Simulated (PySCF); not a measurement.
Below is a simulated gas-phase C 1s photoelectron spectrum of `C[C@@H]1C[PH2+]1`.

Every computed line was given a Gaussian of 0.6 eV full width at half maximum and an area set by the number of equivalent atoms; the highest printed point is 100. The calculation used delta-SCF UKS SCAN, pcX-2 on the ionised atom, pcseg-1 elsewhere, spin-free X2C in PySCF 2.14.0.

binding energy (eV), intensity and a bar:
```
    294.8          0 
    294.9          1 
    295.0          2 
    295.1          4 #
    295.2         10 ###
    295.3         21 ######
    295.4         35 ##########
    295.5         51 ###############
    295.6         64 ###################
    295.7         69 #####################
    295.8         64 ###################
    295.9         51 ###############
    296.0         35 ###########
    296.1         23 #######
    296.2         18 #####
    296.3         22 #######
    296.4         33 ##########
    296.5         51 ###############
    296.6         69 #####################
    296.7         85 ##########################
    296.8         96 #############################
    296.9        100 ##############################
    297.0         99 ##############################
    297.1         92 ############################
    297.2         79 ########################
    297.3         61 ##################
    297.4         42 #############
    297.5         25 #######
    297.6         13 ####
    297.7          6 ##
    297.8          2 #
    297.9          1 
    298.0          0
```

**Question.** Count the maxima, the lines and the sites behind this envelope.

**Answer.** The curve has 2 maxima (at 295.7 and 296.9 eV). Under it lie 3 lines from 3 inequivalent carbon sites. At this width some lines have no maximum of their own.

**Question.** Decompose the envelope and assign each component. Numbering: `[CH3:1][C@@H:2]1[CH2:3][PH2+:4]1`.

**Answer.** 
```
position (eV)  relative area  line  atoms                     environment
       295.70              1  C 1s     C1                   methyl carbon
       296.72              1  C 1s     C3  sp3 carbon bound to phosphorus
       297.13              1  C 1s     C2  sp3 carbon bound to phosphorus
```

**Question.** What are the centre and the root-mean-square width of the whole band?

**Answer.** The area-weighted mean of the lines is 296.52 eV. Their own spread about it is 0.60 eV (rms) and each Gaussian has σ = 0.6/2.355 = 0.25 eV; the variances add, which gives 0.66 eV.

The listed C 1s values span 1.43 eV, from C1 (bonded to C and 3 H) to C2 (bonded to 2 C, H and P). Summing the Pauling electronegativity differences to the bonded atoms, each weighted by its formal bond order, gives -1.05 for the lowest site and -0.71 for the highest; no listed site has a larger sum than the highest. The smallest sum, -1.06, belongs to C3, 1.02 eV above the lowest.

The curve has no shake-up lines and no vibrational structure. The species carries charge +1, so core ionisation leaves charge +2. Isolated species at its GFN2-xTB geometry, gas phase.

The PySCF run behind this (12 atoms in its input) needed 91 s (wall time) on one thread (processor not recorded).
